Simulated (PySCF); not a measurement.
# C4H3FS: NMR shifts, electronic excitations and K edges in gas and solvents

Aim: compute the NMR shifts, electronic excitations and K edges of C4H3FS (`Fc1cccs1`), and see what a dielectric continuum does where one was used.

Computed with PySCF 2.14.0, with density-fitted response routines of our own, on a single molecule, in the gas phase or a continuum. Atoms are numbered from 0 throughout.

## Step 1: The starting structure

9 atoms, charge 0, multiplicity 1; geometry from: GFN2-xTB. The atoms were then displaced at random by about 0.01 Å, so the start is not that level's minimum.

Bonds of the start (Å): F0–C1 1.36, C1–C2 1.36, C2–C3 1.36, C3–C4 1.35, C4–S5 1.73, S5–C1 1.74, C2–H6 1.08, C3–H7 1.09, C4–H8 1.08.

## Step 2: Geometry optimisation at PBE0-D3(BJ)/def2-SVP

What the job is given:

```
{"job": {"xc": "PBE0", "basis": "def2-SVP", "d3": "d3bj", "grid": 1, "shake": 0.01, "kind": "geom"}, "charge": 0, "multiplicity": 1}
F      2.614450     0.353050     0.179750
C      1.260070     0.294310     0.091020
C      0.511650    -0.834270    -0.048690
C     -0.818210    -0.535810    -0.098430
C     -1.118530     0.780870    -0.013530
S      0.308050     1.744210     0.152560
H      0.965590    -1.818570    -0.095410
H     -1.595800    -1.285270    -0.203490
H     -2.069450     1.284330     0.002480
```

Command:

```console
> OMP_NUM_THREADS=1 python probes_run.py task.json out
```

The driver reads the jobs from task.json and runs them one after another.

Standard output:

```text
step   0  E = -651.50936039  max force = 0.053765
step   1  E = -651.50947421  max force = 0.015487
step   2  E = -651.51303685  max force = 0.009079
step   3  E = -651.51240788  max force = 0.018977
step   4  E = -651.51460082  max force = 0.003594
step   5  E = -651.51453149  max force = 0.004159
step   6  E = -651.51468019  max force = 0.000839
step   7  E = -651.51469218  max force = 0.000158
optimisation converged
```

Wall time 70 s (1 thread of Intel Xeon at 2.50GHz, shared host); peak memory 0.43 GiB.

Along the way: (the energy doesn't fall at every step)

```
step  energy from step 0 (eV)  largest force component (eV/Å)
   0                   0.0000                          2.7647
   1                  -0.0031                          0.7964
   2                  -0.1000                          0.4669
   3                  -0.0829                          0.9758
   4                  -0.1426                          0.1848
   5                  -0.1407                          0.2139
   6                  -0.1448                          0.0431
   7                  -0.1451                          0.0081
```

Close pairs (by a distance rule), those that changed most:

```
 bond  before (Å)  after (Å)  change (Å)
C2–C3       1.364      1.426      +0.063
F0–C1       1.359      1.318      -0.040
C3–C4       1.353      1.367      +0.014
C4–H8       1.076      1.089      +0.013
C1–S5       1.736      1.729      -0.007
C3–H7       1.085      1.091      +0.006
C2–H6       1.085      1.089      +0.005
C4–S5       1.729      1.725      -0.004
```

The end geometry stands in the next job.

```
                         at the end point                value
  point group (found at 0.08 Å tolerance)                   Cs
rotational constants (GHz, main isotopes)  5.344, 3.222, 2.010
                        dipole moment (D)                 1.39
```

## Step 3: Shielding tensors: PBE0/pcSseg-1 in chloroform

What the job is given:

```
{"job": {"kind": "nmr", "xc": "PBE0", "basis": "pcSseg-1", "solvent": "chloroform", "pop": true}, "charge": 0, "multiplicity": 1}
F      2.547538     0.521447    -0.406784
C      1.255391     0.360909    -0.199621
C      0.571344    -0.816435    -0.136931
C     -0.815400    -0.587101     0.105968
C     -1.131372     0.738439     0.216323
S      0.253076     1.750712     0.027956
H      1.045784    -1.789435    -0.260112
H     -1.553871    -1.384593     0.196565
H     -2.105258     1.188668     0.401320
```

Level: GIAO PBE0/pcSseg-1 NMR shielding, non-relativistic, IEF-PCM chloroform.

Standard output:

```text
coarse grid: 8920 points
cycle   1  E = -651.6834569482  dE =  1.112e+00  |g| = 4.823e-01  |ddm| = 3.019e+00
cycle   2  E = -651.6280247358  dE =  5.543e-02  |g| = 6.993e-01  |ddm| = 8.008e-01
cycle   3  E = -651.7299404969  dE = -1.019e-01  |g| = 7.045e-02  |ddm| = 5.232e-01
cycle   4  E = -651.7309865550  dE = -1.046e-03  |g| = 3.628e-02  |ddm| = 9.763e-02
cycle   5  E = -651.7312613944  dE = -2.748e-04  |g| = 8.598e-03  |ddm| = 3.561e-02
cycle   6  E = -651.7312767071  dE = -1.531e-05  |g| = 2.897e-03  |ddm| = 9.838e-03
cycle   7  E = -651.7312786369  dE = -1.930e-06  |g| = 8.521e-04  |ddm| = 2.570e-03
final grid: 84304 points
cycle   8  E = -651.7762510208  dE = -2.086e-05  |g| = 7.774e-03  |ddm| = 2.594e-02
cycle   9  E = -651.7762374180  dE =  1.360e-05  |g| = 1.075e-02  |ddm| = 1.670e-02
cycle  10  E = -651.7762659476  dE = -2.853e-05  |g| = 7.449e-04  |ddm| = 1.013e-02
cycle  11  E = -651.7762660439  dE = -9.632e-08  |g| = 2.525e-04  |ddm| = 8.045e-04
cycle  12  E = -651.7762660570  dE = -1.310e-08  |g| = 4.843e-05  |ddm| = 2.367e-04
cycle  13  E = -651.7762660574  dE = -3.652e-10  |g| = 2.829e-05  |ddm| = 5.427e-05
converged SCF energy = -651.7762660574

GIAO shielding tensors (ppm)
atom      isotropic    diamagn.    paramagn.     s11        s22        s33       span
  0 F      309.983     470.755    -160.772    227.936    283.717    418.296    190.360
  1 C        7.668     254.836    -247.168    -59.755     31.000     51.759    111.514
  2 C       73.202     254.680    -181.479      5.386     61.606    152.612    147.226
  3 C       55.032     252.075    -197.043    -31.154     41.607    154.644    185.798
  4 C       63.421     259.043    -195.622    -28.404     77.644    141.022    169.426
  5 S      316.892    1055.277    -738.385    199.171    326.791    424.714    225.543
  6 H       24.509      29.625      -5.116     21.464     24.032     28.031      6.566
  7 H       24.275      29.886      -5.611     21.281     23.936     27.609      6.328
  8 H       24.549      29.765      -5.216     21.234     24.723     27.690      6.456
```

It took 25 s on 1 thread of Intel Xeon at 2.50GHz, shared host; peak memory 0.64 GiB.

The references, computed at this level on geometries of the same kind, shield at (ppm): 1H TMS 31.25, 13C TMS 185.2, 19F CFCl3 179.6, 33S CS2 495. Their shielding less the atom's gives the shift. The references are single molecules in the same continuum, so shifts against H2O, NH3, PH3, H3PO4 or CFCl3 are not on the usual liquid scales and can be off by tens of ppm.

```
atoms                                         environment  σ (ppm)  δ (ppm)
   C1                    aromatic carbon bearing fluorine      7.7    177.5
   C3                                         aromatic CH     55.0    130.1
   C4                 aromatic CH next to the ring sulfur     63.4    121.7
   C2                                         aromatic CH     73.2    112.0
   H7                          hydrogen on an aromatic CH    24.28     6.97
   H6                          hydrogen on an aromatic CH    24.51     6.74
   H8  hydrogen on an aromatic CH next to the ring sulfur    24.55     6.70
   F0                                       aryl fluorine    310.0   -130.4
   S5                                aromatic ring sulfur      317      179
```

The run also stored atomic charges by several schemes (e):

```
atoms  Mulliken    IAO  Hirshfeld  ESP fit
   F0     -0.25  -0.24      -0.07    -0.12
   C1      0.12   0.13       0.05     0.15
   C2     -0.14  -0.24      -0.10    -0.22
   C3     -0.08  -0.18      -0.07    -0.21
   C4     -0.30  -0.33      -0.09    -0.33
   S5      0.23   0.32       0.09     0.07
```

Mayer bond orders: F0–C1 0.96, C1–C2 1.57, C2–C3 1.23, C3–C4 1.60, C4–S5 1.13, S5–C1 1.15.

Ring of atoms C1, C2, C3, C4, S5: NICS(0) -13.3, NICS(1) -10.5, NICS(1)zz -23.9 ppm (means of both faces).

## Step 4: Shielding tensors: PBE0/pcSseg-1 in cyclohexane

The job, as its differences from that of step 3:

```diff
@@ -1,2 +1,2 @@
-{"job": {"kind": "nmr", "xc": "PBE0", "basis": "pcSseg-1", "solvent": "chloroform", "pop": true}, "charge": 0, "multiplicity": 1}
+{"job": {"kind": "nmr", "xc": "PBE0", "basis": "pcSseg-1", "solvent": "cyclohexane", "pop": false}, "charge": 0, "multiplicity": 1}
 F      2.547538     0.521447    -0.406784
```

With the program's defaults for keys left out, this is: GIAO PBE0/pcSseg-1 NMR shielding, non-relativistic, IEF-PCM cyclohexane.

Standard output:

```text
coarse grid: 8920 points
cycle   1  E = -651.6816548804  dE =  1.113e+00  |g| = 4.850e-01  |ddm| = 3.019e+00
cycle   2  E = -651.6220132012  dE =  5.964e-02  |g| = 7.118e-01  |ddm| = 8.169e-01
cycle   3  E = -651.7281832336  dE = -1.062e-01  |g| = 7.898e-02  |ddm| = 5.525e-01
cycle   4  E = -651.7295734101  dE = -1.390e-03  |g| = 3.914e-02  |ddm| = 1.143e-01
cycle   5  E = -651.7298835868  dE = -3.102e-04  |g| = 9.417e-03  |ddm| = 3.863e-02
cycle   6  E = -651.7299018665  dE = -1.828e-05  |g| = 3.257e-03  |ddm| = 1.113e-02
cycle   7  E = -651.7299042894  dE = -2.423e-06  |g| = 1.057e-03  |ddm| = 3.036e-03
final grid: 84304 points
cycle   8  E = -651.7748894705  dE = -2.116e-05  |g| = 7.616e-03  |ddm| = 2.581e-02
cycle   9  E = -651.7748752180  dE =  1.425e-05  |g| = 1.069e-02  |ddm| = 1.652e-02
cycle  10  E = -651.7749036559  dE = -2.844e-05  |g| = 8.178e-04  |ddm| = 1.039e-02
cycle  11  E = -651.7749037846  dE = -1.287e-07  |g| = 2.871e-04  |ddm| = 9.555e-04
cycle  12  E = -651.7749038028  dE = -1.823e-08  |g| = 5.593e-05  |ddm| = 2.720e-04
cycle  13  E = -651.7749038033  dE = -4.513e-10  |g| = 3.318e-05  |ddm| = 6.192e-05
cycle  14  E = -651.7749038035  dE = -2.483e-10  |g| = 4.030e-06  |ddm| = 2.879e-05
converged SCF energy = -651.7749038035

GIAO shielding tensors (ppm)
atom      isotropic    diamagn.    paramagn.     s11        s22        s33       span
  0 F      308.284     470.590    -162.306    225.397    281.999    417.455    192.059
  1 C        7.452     254.711    -247.259    -59.807     30.167     51.996    111.803
  2 C       73.593     254.746    -181.154      6.049     62.311    152.418    146.369
  3 C       55.367     252.097    -196.730    -30.738     42.402    154.439    185.177
  4 C       63.972     259.127    -195.155    -27.813     78.619    141.111    168.924
  5 S      316.172    1055.305    -739.134    197.051    325.387    426.076    229.025
  6 H       24.608      29.726      -5.118     21.592     24.145     28.086      6.494
  7 H       24.371      29.966      -5.596     21.404     24.025     27.683      6.279
  8 H       24.677      29.901      -5.224     21.401     24.869     27.761      6.361
```

Wall time 19 s (1 thread of Intel Xeon at 2.50GHz, shared host); peak memory 0.63 GiB.

In short: δ C1 177.4, C3 129.5, C4 120.8, C2 111.2, H7 6.89, H6 6.65 ppm.

## Step 5: Shielding tensors: PBE0/pcSseg-1 in methanol

The job, as its differences from that of step 4:

```diff
@@ -1,2 +1,2 @@
-{"job": {"kind": "nmr", "xc": "PBE0", "basis": "pcSseg-1", "solvent": "cyclohexane", "pop": false}, "charge": 0, "multiplicity": 1}
+{"job": {"kind": "nmr", "xc": "PBE0", "basis": "pcSseg-1", "solvent": "methanol", "pop": false}, "charge": 0, "multiplicity": 1}
 F      2.547538     0.521447    -0.406784
```

Method: GIAO PBE0/pcSseg-1 NMR shielding, non-relativistic, IEF-PCM methanol.

Standard output:

```text
coarse grid: 8920 points
cycle   1  E = -651.6849426993  dE =  1.110e+00  |g| = 4.802e-01  |ddm| = 3.018e+00
cycle   2  E = -651.6327712202  dE =  5.217e-02  |g| = 6.897e-01  |ddm| = 7.887e-01
cycle   3  E = -651.7313486574  dE = -9.858e-02  |g| = 6.468e-02  |ddm| = 5.016e-01
cycle   4  E = -651.7321968377  dE = -8.482e-04  |g| = 3.414e-02  |ddm| = 8.697e-02
cycle   5  E = -651.7324468428  dE = -2.500e-04  |g| = 8.001e-03  |ddm| = 3.319e-02
cycle   6  E = -651.7324601101  dE = -1.327e-05  |g| = 2.675e-03  |ddm| = 8.983e-03
cycle   7  E = -651.7324617665  dE = -1.656e-06  |g| = 7.278e-04  |ddm| = 2.313e-03
final grid: 84304 points
cycle   8  E = -651.7774233758  dE = -2.075e-05  |g| = 7.856e-03  |ddm| = 2.605e-02
cycle   9  E = -651.7774105294  dE =  1.285e-05  |g| = 1.073e-02  |ddm| = 1.666e-02
cycle  10  E = -651.7774386911  dE = -2.816e-05  |g| = 7.059e-04  |ddm| = 9.837e-03
cycle  11  E = -651.7774387723  dE = -8.121e-08  |g| = 2.342e-04  |ddm| = 7.331e-04
cycle  12  E = -651.7774387828  dE = -1.053e-08  |g| = 4.262e-05  |ddm| = 2.164e-04
cycle  13  E = -651.7774387831  dE = -3.012e-10  |g| = 2.472e-05  |ddm| = 4.902e-05
converged SCF energy = -651.7774387831

GIAO shielding tensors (ppm)
atom      isotropic    diamagn.    paramagn.     s11        s22        s33       span
  0 F      311.215     470.881    -159.666    229.763    284.938    418.944    189.181
  1 C        7.842     254.942    -247.100    -59.728     31.676     51.578    111.306
  2 C       72.872     254.616    -181.744      4.822     61.033    152.761    147.939
  3 C       54.738     252.047    -197.309    -31.515     40.918    154.812    186.327
  4 C       62.937     258.957    -196.020    -28.910     76.791    140.930    169.840
  5 S      317.466    1055.247    -737.781    200.991    327.913    423.492    222.501
  6 H       24.427      29.542      -5.116     21.357     23.938     27.985      6.627
  7 H       24.193      29.818      -5.625     21.176     23.859     27.545      6.369
  8 H       24.440      29.650      -5.209     21.092     24.598     27.630      6.538
```

Run time: 19 s. Hardware: 1 thread of Intel Xeon at 2.50GHz, shared host; peak memory 0.63 GiB.

This run: δ C1 177.6, C3 130.7, C4 122.5, C2 112.6, H7 7.05, H6 6.81 ppm.

## Step 6: Nuclear shieldings: WP04/pcSseg-1 in chloroform

The job, as its differences from that of step 5:

```diff
@@ -1,2 +1,2 @@
-{"job": {"kind": "nmr", "xc": "PBE0", "basis": "pcSseg-1", "solvent": "methanol", "pop": false}, "charge": 0, "multiplicity": 1}
+{"job": {"kind": "nmr", "xc": "WP04", "basis": "pcSseg-1", "solvent": "chloroform", "pop": false}, "charge": 0, "multiplicity": 1}
 F      2.547538     0.521447    -0.406784
```

With the program's defaults for keys left out, this is: GIAO WP04/pcSseg-1 NMR shielding, non-relativistic, IEF-PCM chloroform.

Standard output:

```text
coarse grid: 8920 points
cycle   1  E = -661.2952752942  dE =  1.005e+00  |g| = 7.712e-01  |ddm| = 3.083e+00
cycle   2  E = -661.1487468471  dE =  1.465e-01  |g| = 1.141e+00  |ddm| = 1.299e+00
cycle   3  E = -661.3931164434  dE = -2.444e-01  |g| = 1.771e-01  |ddm| = 8.840e-01
cycle   4  E = -661.4004774112  dE = -7.361e-03  |g| = 6.077e-02  |ddm| = 2.046e-01
cycle   5  E = -661.4012821820  dE = -8.048e-04  |g| = 2.088e-02  |ddm| = 6.664e-02
cycle   6  E = -661.4013737984  dE = -9.162e-05  |g| = 6.062e-03  |ddm| = 2.183e-02
cycle   7  E = -661.4013817495  dE = -7.951e-06  |g| = 2.375e-03  |ddm| = 5.873e-03
final grid: 84304 points
cycle   8  E = -661.4639578920  dE = -3.546e-05  |g| = 7.183e-03  |ddm| = 3.132e-02
cycle   9  E = -661.4639346288  dE =  2.326e-05  |g| = 1.226e-02  |ddm| = 1.421e-02
cycle  10  E = -661.4639697561  dE = -3.513e-05  |g| = 1.183e-03  |ddm| = 9.576e-03
cycle  11  E = -661.4639700739  dE = -3.178e-07  |g| = 4.658e-04  |ddm| = 1.341e-03
cycle  12  E = -661.4639701299  dE = -5.598e-08  |g| = 8.107e-05  |ddm| = 4.591e-04
cycle  13  E = -661.4639701307  dE = -8.381e-10  |g| = 4.217e-05  |ddm| = 7.524e-05
cycle  14  E = -661.4639701311  dE = -3.918e-10  |g| = 8.011e-06  |ddm| = 4.524e-05
converged SCF energy = -661.4639701311

GIAO shielding tensors (ppm)
atom      isotropic    diamagn.    paramagn.     s11        s22        s33       span
  0 F      308.030     474.527    -166.497    231.266    292.102    400.722    169.456
  1 C       -7.218     257.041    -264.260    -75.653     14.911     39.086    114.739
  2 C       59.531     255.468    -195.937     -9.114     46.901    140.807    149.921
  3 C       42.793     253.080    -210.287    -44.187     30.501    142.066    186.253
  4 C       47.254     259.608    -212.353    -45.694     59.782    127.676    173.370
  5 S      262.433    1059.022    -796.590    136.703    282.321    368.274    231.571
  6 H       25.046      30.258      -5.213     22.177     24.657     28.303      6.126
  7 H       24.839      30.591      -5.752     22.094     24.650     27.773      5.679
  8 H       24.951      30.185      -5.234     21.976     25.449     27.428      5.452
```

Run time: 19 s. Hardware: 1 thread of Intel Xeon at 2.50GHz, shared host; peak memory 0.63 GiB.

In short: δ C1 180.3, C3 130.3, C4 125.9, C2 113.6, H7 6.71, H8 6.60 ppm.

## Step 7: Nuclear shieldings: wB97X-D/pcSseg-1 in chloroform

The job, as its differences from that of step 6:

```diff
@@ -1,2 +1,2 @@
-{"job": {"kind": "nmr", "xc": "WP04", "basis": "pcSseg-1", "solvent": "chloroform", "pop": false}, "charge": 0, "multiplicity": 1}
+{"job": {"kind": "nmr", "xc": "wB97X-D", "basis": "pcSseg-1", "solvent": "chloroform", "pop": false}, "charge": 0, "multiplicity": 1}
 F      2.547538     0.521447    -0.406784
```

Level: GIAO wB97X-D/pcSseg-1 NMR shielding, non-relativistic, IEF-PCM chloroform.

Standard output:

```text
coarse grid: 8920 points
cycle   1  E = -651.9958286199  dE =  1.294e+00  |g| = 5.170e-01  |ddm| = 2.961e+00
cycle   2  E = -651.9981947963  dE = -2.366e-03  |g| = 5.677e-01  |ddm| = 6.716e-01
cycle   3  E = -652.0537126586  dE = -5.552e-02  |g| = 3.787e-02  |ddm| = 3.282e-01
cycle   4  E = -652.0540964748  dE = -3.838e-04  |g| = 1.678e-02  |ddm| = 6.000e-02
cycle   5  E = -652.0541592487  dE = -6.277e-05  |g| = 8.094e-03  |ddm| = 2.204e-02
cycle   6  E = -652.0541759112  dE = -1.666e-05  |g| = 9.082e-04  |ddm| = 8.508e-03
cycle   7  E = -652.0541765512  dE = -6.400e-07  |g| = 5.174e-04  |ddm| = 2.724e-03
final grid: 84304 points
cycle   8  E = -652.1023336806  dE = -1.044e-04  |g| = 5.742e-03  |ddm| = 3.988e-02
cycle   9  E = -652.1023345373  dE = -8.567e-07  |g| = 5.575e-03  |ddm| = 9.173e-03
cycle  10  E = -652.1023387256  dE = -4.188e-06  |g| = 6.207e-04  |ddm| = 3.507e-03
cycle  11  E = -652.1023388033  dE = -7.775e-08  |g| = 1.903e-04  |ddm| = 8.883e-04
cycle  12  E = -652.1023388132  dE = -9.933e-09  |g| = 4.628e-05  |ddm| = 3.243e-04
cycle  13  E = -652.1023388142  dE = -9.489e-10  |g| = 2.773e-05  |ddm| = 1.009e-04
converged SCF energy = -652.1023388142

GIAO shielding tensors (ppm)
atom      isotropic    diamagn.    paramagn.     s11        s22        s33       span
  0 F      315.837     471.116    -155.280    235.385    291.754    420.372    184.987
  1 C        5.755     255.226    -249.472    -66.586     30.961     52.890    119.476
  2 C       72.301     255.315    -183.014      2.018     62.133    152.753    150.735
  3 C       53.685     252.696    -199.011    -35.322     41.218    155.158    190.480
  4 C       61.364     259.507    -198.143    -33.768     75.694    142.166    175.934
  5 S      312.061    1055.623    -743.563    189.457    335.001    411.724    222.267
  6 H       24.626      29.680      -5.054     21.569     24.111     28.200      6.631
  7 H       24.389      29.950      -5.561     21.438     24.029     27.701      6.263
  8 H       24.615      29.768      -5.154     21.395     24.823     27.627      6.232
```

Wall time 27 s (1 thread of Intel Xeon at 2.50GHz, shared host); peak memory 0.65 GiB.

Key values: δ C1 179.5, C3 131.6, C4 123.9, C2 113.0, H7 6.97, H8 6.75 ppm.

## Step 8: TDDFT and polarisability: CAM-B3LYP/def2-SVPD

The job, as its differences from that of step 7:

```diff
@@ -1,2 +1,2 @@
-{"job": {"kind": "nmr", "xc": "wB97X-D", "basis": "pcSseg-1", "solvent": "chloroform", "pop": false}, "charge": 0, "multiplicity": 1}
+{"job": {"kind": "uv", "xc": "CAM-B3LYP", "basis": "def2-SVPD", "dynamic": true, "nstates": 6, "ntriplets": 0}, "charge": 0, "multiplicity": 1}
 F      2.547538     0.521447    -0.406784
```

Method: TDDFT CAM-B3LYP/def2-SVPD, vertical, gas phase, core orbitals frozen in the response.

Standard output:

```text
coarse grid: 8920 points
cycle   1  E = -651.7025879545  dE =  1.209e+00  |g| = 4.835e-01  |ddm| = 5.000e+00
cycle   2  E = -651.6883822344  dE =  1.421e-02  |g| = 5.873e-01  |ddm| = 1.377e+00
cycle   3  E = -651.7547874182  dE = -6.641e-02  |g| = 4.480e-02  |ddm| = 8.133e-01
cycle   4  E = -651.7552754584  dE = -4.880e-04  |g| = 2.418e-02  |ddm| = 1.321e-01
cycle   5  E = -651.7554180053  dE = -1.425e-04  |g| = 9.762e-03  |ddm| = 6.308e-02
cycle   6  E = -651.7554406334  dE = -2.263e-05  |g| = 1.837e-03  |ddm| = 1.969e-02
cycle   7  E = -651.7554415949  dE = -9.616e-07  |g| = 4.986e-04  |ddm| = 4.035e-03
final grid: 84304 points
cycle   8  E = -651.8362232403  dE = -2.157e-05  |g| = 3.309e-03  |ddm| = 7.816e-02
cycle   9  E = -651.8362222326  dE =  1.008e-06  |g| = 4.184e-03  |ddm| = 9.938e-03
cycle  10  E = -651.8362254322  dE = -3.200e-06  |g| = 2.193e-04  |ddm| = 5.728e-03
cycle  11  E = -651.8362254411  dE = -8.871e-09  |g| = 1.303e-04  |ddm| = 6.937e-04
cycle  12  E = -651.8362254453  dE = -4.192e-09  |g| = 3.444e-05  |ddm| = 2.776e-04
cycle  13  E = -651.8362254456  dE = -2.976e-10  |g| = 9.728e-06  |ddm| = 7.495e-05
converged SCF energy = -651.8362254456

Static polarisability (au): isotropic 62.011, principal 41.786 69.464 74.781

Singlet excitations
state   eV       nm        f      main configurations
  1   5.6781    218.4   0.07401   H->L 0.95
  2   5.8214    213.0   0.00218   H->L+1 0.85
  3   6.0812    203.9   0.08259   H-1->L 0.81, H->L+5 0.13
  4   6.2612    198.0   0.00015   H-1->L+1 0.79
  5   6.6503    186.4   0.00001   H->L+2 0.81, H->L+3 0.09
  6   7.0116    176.8   0.01158   H->L+3 0.49, H->L+4 0.37
```

Run time: 39 s. Hardware: 1 thread of Intel Xeon at 2.50GHz, shared host; peak memory 0.73 GiB.

Frontier orbitals and where they lie:

```
orbital      eV                      atoms
 HOMO−3  -12.06  F0 22 %, S5 17 %, C3 14 %
 HOMO−2  -11.57   S5 58 %, C1 11 %, C4 8 %
 HOMO−1   -8.86  S5 44 %, C2 20 %, C3 16 %
   HOMO   -8.14  C4 28 %, C1 22 %, C3 16 %
   LUMO    0.50  S5 24 %, C4 20 %, C1 19 %
 LUMO+1    1.04    S5 70 %, C4 7 %, C1 7 %
 LUMO+2    1.41    S5 56 %, C2 9 %, C1 8 %
```

With each of the 6 states as a Gaussian band of 0.4 eV half-width at 1/e, the curve within the window shown has maxima at 211 nm (ε 5,000), 179 nm (ε 490) L/(mol cm). Beyond the last state computed it falls off for lack of states. The curve at chosen wavelengths:

(nm, ε (L/mol/cm)): (170, 267), (173, 391), (176, 470), (179, 488), (182, 484), (185, 546), (188, 772), (191, 1229), (194, 1909), (197, 2729), (200, 3554), (203, 4253), (206, 4740), (208, 4929), (211, 5012), (214, 4876), (217, 4552), (220, 4079), (223, 3503), (226, 2878), (229, 2262), (232, 1700), (235, 1223), (238, 843), (241, 558), (244, 356)

Further results of this job:

```
           property  computed
  dipole moment (D)      1.62
polarisability (Å³)      9.19
 HOMO–LUMO gap (eV)      8.64
      −ε(HOMO) (eV)      8.14
C6 with itself (au)      1519
```

[end of part 1 of 2]
